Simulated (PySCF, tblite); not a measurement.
# C₃H₂FN: bond homolysis

Wanted: bond homolysis for C₃H₂FN (`N#C/C=C/F`).

Computed with tblite 0.8.0 and PySCF 2.14.0 and routines of our own; the level stands in each step. Atoms count from 0.

### Step 1. The starting structure

7 atoms, charge 0, multiplicity 1; geometry from: start built from the parent or by distance geometry.

### Step 2. Optimising the geometry with GFN2-xTB

What the job is given:

```
{"job": {"kind": "relax", "xc": "GFN2-xTB", "basis": "xTB"}, "charge": 0, "multiplicity": 1}
N      2.550400    -0.398700    -0.104700
C      1.416000     0.015500    -0.081900
C      0.095300     0.491100     0.016000
C     -0.956200    -0.334500     0.001700
F     -2.239000     0.076100     0.100400
H     -0.129900     1.578600     0.051900
H     -0.729900    -1.418300    -0.037500
```

Launch:

```
$ OMP_NUM_THREADS=1 python redox_run.py task.json out
```

One launch serves the whole session: the jobs run in the order shown.

Output:

```text
step      E/eV     max force
  0    -408.33099    6.444
  1    -407.43161   23.468
  2    -408.57339    2.827
  3    -408.62267    1.331
  4    -408.65854    0.954
  5    -408.66615    0.603
  6    -408.67356    0.182
  7    -408.67574    0.271
  8    -408.67710    0.139
  9    -408.67750    0.074
 10    -408.67804    0.114
 11    -408.67863    0.178
 12    -408.67923    0.146
 13    -408.67970    0.076
 14    -408.68018    0.110
 15    -408.68071    0.175
 16    -408.68115    0.151
 17    -408.68140    0.065
 18    -408.68152    0.050
 19    -408.68166    0.088
 20    -408.68183    0.100
 21    -408.68196    0.067
 22    -408.68202    0.022
 23    -408.68205    0.030
 24    -408.68207    0.036
 25    -408.68209    0.021
 26    -408.68209    0.005
```

Step by step: (the energy doesn't fall at every step)

```tsv
step	energy from step 0 (eV)	largest force (eV/Å)
0	0.0000	6.4442
1	0.8994	23.4684
2	-0.2424	2.8273
3	-0.2917	1.3311
4	-0.3276	0.9535
5	-0.3352	0.6032
6	-0.3426	0.1825
7	-0.3448	0.2713
8	-0.3461	0.1390
9	-0.3465	0.0736
10	-0.3471	0.1136
11	-0.3476	0.1778
12	-0.3482	0.1461
13	-0.3487	0.0755
14	-0.3492	0.1103
15	-0.3497	0.1750
16	-0.3502	0.1514
17	-0.3504	0.0649
18	-0.3505	0.0503
19	-0.3507	0.0885
20	-0.3508	0.1004
21	-0.3510	0.0675
22	-0.3510	0.0217
23	-0.3511	0.0303
24	-0.3511	0.0364
25	-0.3511	0.0209
26	-0.3511	0.0049
```

Close pairs (by a distance rule), those that changed most:

```tsv
bond	before (Å)	after (Å)	change (Å)
N0–C1	1.208	1.146	-0.062
C2–H5	1.111	1.081	-0.030
C3–H6	1.108	1.081	-0.027
C3–F4	1.351	1.330	-0.020
C2–C3	1.337	1.328	-0.009
C1–C2	1.407	1.407	+0.000
```

The end geometry stands in the next job.

### Step 3. Infrared spectrum with GFN2-xTB

What the job is given:

```
{"job": {"kind": "ir", "xc": "GFN2-xTB", "basis": "xTB"}, "charge": 0, "multiplicity": 1}
N      2.517241    -0.312447    -0.120083
C      1.425597     0.030366    -0.062292
C      0.094416     0.481300     0.007794
C     -0.929419    -0.364504     0.014943
F     -2.186379     0.066625     0.078826
H     -0.055962     1.551070     0.054798
H     -0.858827    -1.442601    -0.028141
```

Output:

```text
mode    cm-1     km/mol
  1     168.9     14.61
  2     183.5     17.98
  3     416.9      2.96
  4     501.7      0.88
  5     537.2     11.16
  6     739.9      8.26
  7     952.7     34.76
  8    1018.6     20.02
  9    1135.5    163.52
 10    1203.0      7.63
 11    1245.8      2.86
 12    1673.2    183.85
 13    2381.0    147.84
 14    3073.2      2.99
 15    3084.5     10.05
ZPE 109.552  H(298)-E 125.095  G(298)-E 36.781 kJ/mol  S 296.21 J/(mol K)
```

The strongest bands and the atoms that carry them (share of the mass-weighted mode):

```tsv
cm⁻¹	km/mol	atoms
169	14.6	N0 35 %, C2 25 %, F4 17 %, C3 11 %
184	18.0	F4 26 %, N0 23 %, C3 21 %, C2 15 %
537	11.2	C1 54 %, F4 19 %, N0 16 %
953	34.8	H5 47 %, H6 45 %
1019	20.0	C2 34 %, H5 32 %, N0 15 %, C1 10 %
1136	163.5	C3 42 %, F4 33 %, H6 10 %
1673	183.8	C3 48 %, C2 47 %
2381	147.8	C1 60 %, N0 39 %
```

### Step 4. Relaxing the molecule at PBE0-D3(BJ)/def2-SVP

The job, as its differences from that of step 3:

```diff
@@ -1,2 +1,2 @@
-{"job": {"kind": "ir", "xc": "GFN2-xTB", "basis": "xTB"}, "charge": 0, "multiplicity": 1}
+{"job": {"xc": "PBE0", "basis": "def2-SVP", "d3": "d3bj", "grid": 1, "kind": "geom"}, "charge": 0, "multiplicity": 1}
 N      2.517241    -0.312447    -0.120083
```

Output:

```text
step   0  E = -269.56610192  max force = 0.034455
step   1  E = -269.56734356  max force = 0.003159
step   2  E = -269.56726636  max force = 0.002935
step   3  E = -269.56738982  max force = 0.000759
step   4  E = -269.56739662  max force = 0.000311
optimisation converged
```

Run time: 8.3 s. Hardware: 1 thread of Arm Neoverse V1, shared host.

Relaxation path: (the energy doesn't fall at every step)

```tsv
step	energy from step 0 (eV)	largest force component (eV/Å)
0	0.0000	1.7717
1	-0.0338	0.1624
2	-0.0317	0.1509
3	-0.0350	0.0390
4	-0.0352	0.0160
```

Close pairs (by a distance rule), those that changed most:

```tsv
bond	before (Å)	after (Å)	change (Å)
C3–F4	1.330	1.314	-0.017
N0–C1	1.146	1.160	+0.014
C1–C2	1.407	1.421	+0.014
C3–H6	1.081	1.094	+0.013
C2–H5	1.081	1.094	+0.012
C2–C3	1.328	1.337	+0.009
```

The next job starts from the end point, and lists it.

```tsv
at the end point	value
point group (found at 0.08 Å tolerance)	Cs
rotational constants (GHz, main isotopes)	48.599, 2.332, 2.225
dipole moment (D)	2.87
```

### Step 5. Harmonic vibrations (C₃H₂FN): PBE0-D3(BJ)/def2-SVP

What the job is given:

```
{"job": {"xc": "PBE0", "basis": "def2-SVP", "d3": "d3bj", "grid": 2, "kind": "hessian"}, "charge": 0, "multiplicity": 1}
N      2.532863    -0.347801    -0.038176
C      1.433963     0.021860    -0.009413
C      0.092860     0.491705     0.017314
C     -0.940040    -0.356957    -0.019478
F     -2.180999     0.074229    -0.006566
H     -0.084609     1.569945     0.063040
H     -0.851285    -1.446750    -0.064367
```

Output:

```text
coarse grid: 6648 points
cycle   1  E = -269.4602581951  dE =  6.844e-01  |g| = 5.699e-01  |ddm| = 3.038e+00
cycle   2  E = -269.2397685262  dE =  2.205e-01  |g| = 1.133e+00  |ddm| = 1.444e+00
cycle   3  E = -269.5276757982  dE = -2.879e-01  |g| = 1.672e-01  |ddm| = 9.789e-01
cycle   4  E = -269.5327335314  dE = -5.058e-03  |g| = 6.141e-02  |ddm| = 1.619e-01
cycle   5  E = -269.5334964206  dE = -7.629e-04  |g| = 1.329e-02  |ddm| = 5.077e-02
cycle   6  E = -269.5335375786  dE = -4.116e-05  |g| = 5.347e-03  |ddm| = 1.858e-02
cycle   7  E = -269.5335437384  dE = -6.160e-06  |g| = 1.247e-03  |ddm| = 6.992e-03
final grid: 66968 points
cycle   8  E = -269.5673522337  dE = -1.207e-05  |g| = 3.307e-03  |ddm| = 1.403e-02
cycle   9  E = -269.5673520243  dE =  2.094e-07  |g| = 3.601e-03  |ddm| = 6.186e-03
cycle  10  E = -269.5673549746  dE = -2.950e-06  |g| = 8.129e-04  |ddm| = 3.465e-03
cycle  11  E = -269.5673551165  dE = -1.419e-07  |g| = 2.176e-04  |ddm| = 8.181e-04
cycle  12  E = -269.5673551254  dE = -8.853e-09  |g| = 8.588e-05  |ddm| = 2.026e-04
cycle  13  E = -269.5673551268  dE = -1.442e-09  |g| = 2.970e-05  |ddm| = 7.251e-05
cycle  14  E = -269.5673551270  dE = -1.958e-10  |g| = 6.055e-06  |ddm| = 3.310e-05
cycle  15  E = -269.5673551270  dE = -7.731e-12  |g| = 1.878e-06  |ddm| = 8.598e-06
converged SCF energy = -269.5673551270

mode    cm-1
  1     177.1
  2     204.6
  3     451.4
  4     534.3
  5     557.0
  6     847.6
  7     955.2
  8    1053.1
  9    1242.8
 10    1259.1
 11    1334.6
 12    1757.6
 13    2397.6
 14    3220.3
 15    3231.5
ZPE 114.983  H(298)-E 130.091  G(298)-E 42.536 kJ/mol  S 293.66 J/(mol K)
```

Run time: 42 s. Hardware: 1 thread of Arm Neoverse V1, shared host; peak memory 1.2 GiB.

Zero-point energy 114.98 kJ/mol (xTB gave 109.55).

### Step 6. Single point (C3H2FN): M06-2X/def2-TZVP

Geometry: PBE0-D3(BJ)/def2-SVP.

The job, as its differences from that of step 5:

```diff
@@ -1,2 +1,2 @@
-{"job": {"xc": "PBE0", "basis": "def2-SVP", "d3": "d3bj", "grid": 2, "kind": "hessian"}, "charge": 0, "multiplicity": 1}
+{"job": {"kind": "sp", "xc": "M06-2X", "basis": "def2-TZVP", "grid": 3}, "charge": 0, "multiplicity": 1}
 N      2.532863    -0.347801    -0.038176
```

Output:

```text
coarse grid: 30904 points
cycle   1  E = -269.9870861359  dE =  8.402e-01  |g| = 5.965e-01  |ddm| = 2.259e+00
cycle   2  E = -269.8780110440  dE =  1.091e-01  |g| = 9.685e-01  |ddm| = 1.107e+00
cycle   3  E = -270.0696890932  dE = -1.917e-01  |g| = 1.109e-01  |ddm| = 7.334e-01
cycle   4  E = -270.0712021054  dE = -1.513e-03  |g| = 6.944e-02  |ddm| = 9.193e-02
cycle   5  E = -270.0721759146  dE = -9.738e-04  |g| = 7.908e-03  |ddm| = 4.668e-02
cycle   6  E = -270.0721915045  dE = -1.559e-05  |g| = 2.823e-03  |ddm| = 1.260e-02
cycle   7  E = -270.0721932068  dE = -1.702e-06  |g| = 1.402e-03  |ddm| = 3.163e-03
final grid: 90136 points
cycle   8  E = -270.0727451934  dE = -6.286e-06  |g| = 1.814e-03  |ddm| = 1.775e-02
cycle   9  E = -270.0727447045  dE =  4.889e-07  |g| = 2.444e-03  |ddm| = 3.094e-03
cycle  10  E = -270.0727459712  dE = -1.267e-06  |g| = 3.419e-04  |ddm| = 1.743e-03
cycle  11  E = -270.0727459852  dE = -1.401e-08  |g| = 2.483e-04  |ddm| = 3.510e-04
cycle  12  E = -270.0727459992  dE = -1.397e-08  |g| = 4.085e-05  |ddm| = 1.561e-04
cycle  13  E = -270.0727459996  dE = -3.812e-10  |g| = 8.635e-06  |ddm| = 3.722e-05
converged SCF energy = -270.0727459996
```

Run time: 10 s. Hardware: 1 thread of Arm Neoverse V1, shared host; peak memory 0.71 GiB.

The fields below are evaluated on a grid from the run's orbitals.

Frontier orbitals at M06-2X/def2-TZVP, with the share of their density that lies nearest to each atom:

```tsv
orbital	energy (eV)	lies on
HOMO	-9.52	C2, C3 about 26 % each; N0 25 %; F4 9 %
LUMO	-0.69	C3 34 %; C2 19 %; N0 15 %
```

ELF in a plane through or near 7 of the atoms.

Ten even steps from '0' (0.00) to '9' (1.00):
```
0000000000000000000000000000
0000000000000000000000000000
0000000000000000000000000000
0000000000002552000000000000
0000000000048999600000000000
0000000000069999700000000000
0000000110049999500221000000
0000012343247996205664100000
0001345676675415327887200000
0004677784287348657358400000
0017895384377572637788400000
0027995578653134343466300000
0016899877630049993011000000
0003687654410079996100000000
0000134321100179997200000000
0000000000000039994000000000
0000000000000000110000000000
0000000000000000000000000000
0000000000000000000000000000
0000000000000000000000000000
```
The map spans 10.2 Å across and 8.3 Å up, centred on the molecule. Atoms in the plane (x, y in Å): N0 (-2.5, -0.5), C1 (-1.4, 0.0), C2 (-0.1, 0.5), C3 (1.0, -0.3), F4 (2.2, 0.2), H5 (0.0, 1.6), H6 (0.9, -1.4).

On the surface of density 0.002 e/bohr³ the electrostatic potential runs from -1.63 V near N0 to 1.85 V near H6.

### Step 7. Optimising the geometry with GFN2-xTB

This step treats C₃HFN radical, labelled `N#C/C=[C]/F` (the label fixes atoms and charge, not where charge and spin sit).

What the job is given:

```
{"job": {"kind": "relax", "xc": "GFN2-xTB", "basis": "xTB"}, "charge": 0, "multiplicity": 2}
N      2.549100    -0.353900    -0.043500
C      1.423200     0.030500    -0.032400
C      0.110300     0.484100     0.020500
C     -0.942500    -0.342300    -0.040100
F     -2.184200     0.070400     0.004800
H     -0.095600     1.568200     0.054300
```

Output:

```text
step      E/eV     max force
  0    -391.92803    5.020
  1    -391.30314   18.187
  2    -392.05559    1.823
  3    -392.07322    0.789
  4    -392.08365    0.353
  5    -392.08860    0.388
  6    -392.09889    0.429
  7    -392.10521    0.353
  8    -392.10981    0.196
  9    -392.11167    0.137
 10    -392.11280    0.120
 11    -392.11335    0.095
 12    -392.11364    0.048
 13    -392.11374    0.032
 14    -392.11380    0.029
 15    -392.11389    0.044
 16    -392.11403    0.056
 17    -392.11419    0.054
 18    -392.11429    0.033
 19    -392.11433    0.023
 20    -392.11437    0.027
 21    -392.11441    0.031
 22    -392.11445    0.021
 23    -392.11446    0.007
```

Step by step: (the energy doesn't fall at every step)

```tsv
step	energy from step 0 (eV)	largest force (eV/Å)
0	0.0000	5.0203
1	0.6249	18.1874
2	-0.1276	1.8226
3	-0.1452	0.7893
4	-0.1556	0.3532
5	-0.1606	0.3878
6	-0.1709	0.4288
7	-0.1772	0.3531
8	-0.1818	0.1962
9	-0.1836	0.1375
10	-0.1848	0.1198
11	-0.1853	0.0953
12	-0.1856	0.0476
13	-0.1857	0.0322
14	-0.1858	0.0291
15	-0.1859	0.0442
16	-0.1860	0.0558
17	-0.1862	0.0544
18	-0.1863	0.0326
19	-0.1863	0.0234
20	-0.1863	0.0268
21	-0.1864	0.0313
22	-0.1864	0.0213
23	-0.1864	0.0066
```

Distances of close pairs at the start and the end, largest changes first:

```tsv
bond	before (Å)	after (Å)	change (Å)
N0–C1	1.190	1.145	-0.045
C2–C3	1.340	1.309	-0.031
C1–C2	1.390	1.411	+0.021
C2–H5	1.104	1.095	-0.009
C3–F4	1.309	1.307	-0.002
```

The final coordinates are the input of the step that follows.

### Step 8. Vibrational analysis with GFN2-xTB

What the job is given:

```
{"job": {"kind": "ir", "xc": "GFN2-xTB", "basis": "xTB"}, "charge": 0, "multiplicity": 2}
N      2.507504    -0.339401    -0.047900
C      1.419794     0.016757    -0.024392
C      0.095375     0.501176     0.006996
C     -0.949683    -0.285652    -0.025101
F     -2.231366    -0.027851    -0.005898
H      0.018658     1.591933     0.059867
```

Output:

```text
mode    cm-1     km/mol
  1     159.2      8.06
  2     202.8      3.14
  3     368.6      0.41
  4     465.6      0.03
  5     528.7     13.71
  6     683.6     34.49
  7     974.4      9.34
  8    1132.2     98.78
  9    1194.9     75.47
 10    1741.4    332.67
 11    2382.7    161.97
 12    2859.6      0.23
ZPE 75.925  H(298)-E 91.566  G(298)-E 1.670 kJ/mol  S 301.51 J/(mol K)
```

The strongest bands and the atoms that carry them (share of the mass-weighted mode):

```tsv
cm⁻¹	km/mol	atoms
159	8.1	N0 32 %, C2 27 %, F4 21 %, C3 12 %
529	13.7	C1 56 %, F4 18 %, N0 16 %
684	34.5	H5 50 %, C2 36 %
974	9.3	C2 34 %, H5 29 %, N0 16 %, C1 11 %
1132	98.8	H5 55 %, C3 26 %
1195	75.5	C2 38 %, F4 24 %, C3 23 %
1741	332.7	C3 56 %, C2 41 %
2383	162.0	C1 60 %, N0 39 %
```

### Step 9. Relaxing the molecule at PBE0-D3(BJ)/def2-SVP

This step treats C₃HFN radical, labelled `N#C/C=[C]/F` (the label fixes atoms and charge, not where charge and spin sit).

The job, as its differences from that of step 8:

```diff
@@ -1,2 +1,2 @@
-{"job": {"kind": "ir", "xc": "GFN2-xTB", "basis": "xTB"}, "charge": 0, "multiplicity": 2}
+{"job": {"xc": "PBE0", "basis": "def2-SVP", "d3": "d3bj", "grid": 1, "kind": "geom"}, "charge": 0, "multiplicity": 2}
 N      2.507504    -0.339401    -0.047900
```

Output:

```text
step   0  E = -268.87930599  max force = 0.039367
step   1  E = -268.87970075  max force = 0.017002
step   2  E = -268.88134429  max force = 0.008708
step   3  E = -268.88162949  max force = 0.001816
step   4  E = -268.88164001  max force = 0.000648
step   5  E = -268.88164462  max force = 0.000361
optimisation converged
```

Wall time 13 s (1 thread of Arm Neoverse V1, shared host).

The steps of the relaxation:

```tsv
step	energy from step 0 (eV)	largest force component (eV/Å)
0	0.0000	2.0243
1	-0.0107	0.8743
2	-0.0555	0.4478
3	-0.0632	0.0934
4	-0.0635	0.0333
5	-0.0636	0.0186
```

Distances of close pairs at the start and the end, largest changes first:

```tsv
bond	before (Å)	after (Å)	change (Å)
C3–F4	1.307	1.284	-0.023
C2–C3	1.309	1.330	+0.021
N0–C1	1.145	1.159	+0.014
C1–C2	1.411	1.421	+0.011
C2–H5	1.095	1.099	+0.004
```

The end geometry stands in the next job.

```tsv
at the end point	value
point group (found at 0.08 Å tolerance)	Cs
rotational constants (GHz, main isotopes)	62.532, 2.313, 2.231
dipole moment (D)	3.45
⟨S²⟩	0.769
```

### Step 10. Harmonic vibrations (C3HFN radical, N#C/C=[C]/F): PBE0-D3(BJ)/def2-SVP

What the job is given:

```
{"job": {"xc": "PBE0", "basis": "def2-SVP", "d3": "d3bj", "grid": 2, "kind": "hessian"}, "charge": 0, "multiplicity": 2}
N      2.483529    -0.532747    -0.045521
C      1.414284    -0.085526    -0.022864
C      0.121983     0.505697     0.006600
C     -0.994784    -0.215880    -0.027242
F     -2.214565     0.184893    -0.006795
H      0.050047     1.600968     0.059306
```

Output:

```text
coarse grid: 6032 points
cycle   1  E = -268.7616952440  dE =  7.676e-01  |g| = 4.096e-01  |ddm| = 2.239e+00
cycle   2  E = -268.4934286515  dE =  2.683e-01  |g| = 8.493e-01  |ddm| = 1.117e+00
cycle   3  E = -268.8425527335  dE = -3.491e-01  |g| = 1.031e-01  |ddm| = 7.400e-01
cycle   4  E = -268.8455958752  dE = -3.043e-03  |g| = 6.341e-02  |ddm| = 1.106e-01
cycle   5  E = -268.8474486900  dE = -1.853e-03  |g| = 1.104e-02  |ddm| = 6.889e-02
cycle   6  E = -268.8475591272  dE = -1.104e-04  |g| = 6.552e-03  |ddm| = 2.115e-02
cycle   7  E = -268.8476074054  dE = -4.828e-05  |g| = 3.445e-03  |ddm| = 1.136e-02
cycle   8  E = -268.8476472024  dE = -3.980e-05  |g| = 1.650e-03  |ddm| = 1.352e-02
cycle   9  E = -268.8476616097  dE = -1.441e-05  |g| = 7.313e-04  |ddm| = 1.010e-02
cycle  10  E = -268.8476639847  dE = -2.375e-06  |g| = 3.078e-04  |ddm| = 4.739e-03
final grid: 61592 points
cycle  11  E = -268.8815955315  dE = -1.058e-05  |g| = 2.335e-03  |ddm| = 9.932e-03
cycle  12  E = -268.8815943976  dE =  1.134e-06  |g| = 2.966e-03  |ddm| = 4.828e-03
cycle  13  E = -268.8815983194  dE = -3.922e-06  |g| = 6.054e-04  |ddm| = 3.316e-03
cycle  14  E = -268.8815984819  dE = -1.626e-07  |g| = 1.810e-04  |ddm| = 7.078e-04
cycle  15  E = -268.8815984984  dE = -1.642e-08  |g| = 1.100e-04  |ddm| = 1.930e-04
cycle  16  E = -268.8815985111  dE = -1.277e-08  |g| = 4.315e-05  |ddm| = 1.813e-04
cycle  17  E = -268.8815985152  dE = -4.123e-09  |g| = 2.790e-05  |ddm| = 1.129e-04
cycle  18  E = -268.8815985170  dE = -1.785e-09  |g| = 1.460e-05  |ddm| = 8.522e-05
cycle  19  E = -268.8815985174  dE = -3.796e-10  |g| = 5.891e-06  |ddm| = 3.998e-05
cycle  20  E = -268.8815985175  dE = -7.481e-11  |g| = 2.591e-06  |ddm| = 1.918e-05
converged SCF energy = -268.8815985175

mode    cm-1
  1     173.1
  2     221.6
  3     429.8
  4     513.5
  5     549.1
  6     765.7
  7    1035.5
  8    1212.9
  9    1291.2
 10    1769.6
 11    2401.9
 12    3156.6
ZPE 80.871  H(298)-E 95.954  G(298)-E 7.086 kJ/mol  S 298.06 J/(mol K)
```

Wall time 63 s (1 thread of Arm Neoverse V1, shared host); peak memory 1.2 GiB.

Zero-point energy 80.87 kJ/mol (xTB gave 75.92).

### Step 11. Single point (C3HFN radical, N#C/C=[C]/F): M06-2X/def2-TZVP

Geometry: PBE0-D3(BJ)/def2-SVP.

What the job is given:

```
{"job": {"kind": "sp", "xc": "M06-2X", "basis": "def2-TZVP", "grid": 3}, "charge": 0, "multiplicity": 2}
N      2.483529    -0.532747    -0.045521
C      1.414284    -0.085526    -0.022864
C      0.121983     0.505697     0.006600
C     -0.994784    -0.215880    -0.027242
F     -2.214565     0.184893    -0.006795
H      0.050047     1.600968     0.059306
```

Output:

```text
coarse grid: 28432 points
cycle   1  E = -269.2820647164  dE =  9.142e-01  |g| = 4.339e-01  |ddm| = 1.748e+00
cycle   2  E = -269.1649586938  dE =  1.171e-01  |g| = 7.073e-01  |ddm| = 9.252e-01
cycle   3  E = -269.3800824122  dE = -2.151e-01  |g| = 8.185e-02  |ddm| = 5.409e-01
cycle   4  E = -269.3823221593  dE = -2.240e-03  |g| = 5.377e-02  |ddm| = 7.247e-02
cycle   5  E = -269.3838038855  dE = -1.482e-03  |g| = 1.257e-02  |ddm| = 5.250e-02
cycle   6  E = -269.3840151110  dE = -2.112e-04  |g| = 5.308e-03  |ddm| = 2.205e-02
cycle   7  E = -269.3840878793  dE = -7.277e-05  |g| = 3.002e-03  |ddm| = 1.435e-02
cycle   8  E = -269.3841099855  dE = -2.211e-05  |g| = 1.673e-03  |ddm| = 7.082e-03
cycle   9  E = -269.3841178100  dE = -7.825e-06  |g| = 9.269e-04  |ddm| = 4.256e-03
final grid: 80328 points
cycle  10  E = -269.3846709385  dE = -6.844e-06  |g| = 1.029e-03  |ddm| = 9.882e-03
cycle  11  E = -269.3846717850  dE = -8.465e-07  |g| = 1.002e-03  |ddm| = 1.964e-03
cycle  12  E = -269.3846724158  dE = -6.308e-07  |g| = 3.649e-04  |ddm| = 8.490e-04
cycle  13  E = -269.3846728114  dE = -3.957e-07  |g| = 2.891e-04  |ddm| = 8.888e-04
cycle  14  E = -269.3846729737  dE = -1.623e-07  |g| = 1.831e-04  |ddm| = 5.332e-04
cycle  15  E = -269.3846730738  dE = -1.001e-07  |g| = 5.859e-05  |ddm| = 6.256e-04
cycle  16  E = -269.3846730831  dE = -9.305e-09  |g| = 1.699e-05  |ddm| = 2.316e-04
converged SCF energy = -269.3846730831
```

Run time: 17 s. Hardware: 1 thread of Arm Neoverse V1, shared host; peak memory 0.64 GiB.

### Step 12. Relaxing the molecule with GFN2-xTB

This step treats C3H2N radical, labelled `[CH]=CC#N` (the label fixes atoms and charge, not where charge and spin sit).

What the job is given:

```
{"job": {"kind": "relax", "xc": "GFN2-xTB", "basis": "xTB"}, "charge": 0, "multiplicity": 2}
N      2.549100    -0.353900    -0.043500
C      1.423200     0.030500    -0.032400
C      0.110300     0.484100     0.020500
C     -0.942500    -0.342300    -0.040100
H     -0.087800     1.566100     0.074400
H     -0.862300    -1.448500    -0.073100
```

Output:

```text
step      E/eV     max force
  0    -276.81526    5.176
  1    -276.22508   18.585
  2    -277.01216    1.937
  3    -277.03209    1.146
  4    -277.04857    0.392
  5    -277.05607    0.425
  6    -277.06171    0.321
  7    -277.06467    0.172
  8    -277.06595    0.157
  9    -277.06651    0.099
 10    -277.06693    0.083
 11    -277.06749    0.102
 12    -277.06822    0.142
 13    -277.06886    0.126
 14    -277.06925    0.062
 15    -277.06950    0.050
 16    -277.06982    0.092
 17    -277.07024    0.119
 18    -277.07064    0.093
 19    -277.07098    0.068
 20    -277.07128    0.079
 21    -277.07154    0.097
 22    -277.07170    0.061
 23    -277.07174    0.017
 24    -277.07175    0.008
```

Step by step: (the energy doesn't fall at every step)

```tsv
step	energy from step 0 (eV)	largest force (eV/Å)
0	0.0000	5.1760
1	0.5902	18.5847
2	-0.1969	1.9368
3	-0.2168	1.1462
4	-0.2333	0.3924
5	-0.2408	0.4248
6	-0.2464	0.3214
7	-0.2494	0.1719
8	-0.2507	0.1571
9	-0.2512	0.0985
10	-0.2517	0.0830
11	-0.2522	0.1022
12	-0.2530	0.1421
13	-0.2536	0.1264
14	-0.2540	0.0617
15	-0.2542	0.0500
16	-0.2546	0.0918
17	-0.2550	0.1195
18	-0.2554	0.0934
19	-0.2557	0.0677
20	-0.2560	0.0791
21	-0.2563	0.0965
22	-0.2564	0.0610
23	-0.2565	0.0174
24	-0.2565	0.0081
```

Distances of close pairs at the start and the end, largest changes first:

```tsv
bond	before (Å)	after (Å)	change (Å)
N0–C1	1.190	1.145	-0.045
C3–H5	1.110	1.065	-0.044
C2–C3	1.340	1.300	-0.040
C1–C2	1.390	1.423	+0.033
C2–H4	1.101	1.085	-0.017
```

The final coordinates are the input of the step that follows.

(Part 1 of 3 ends here.)
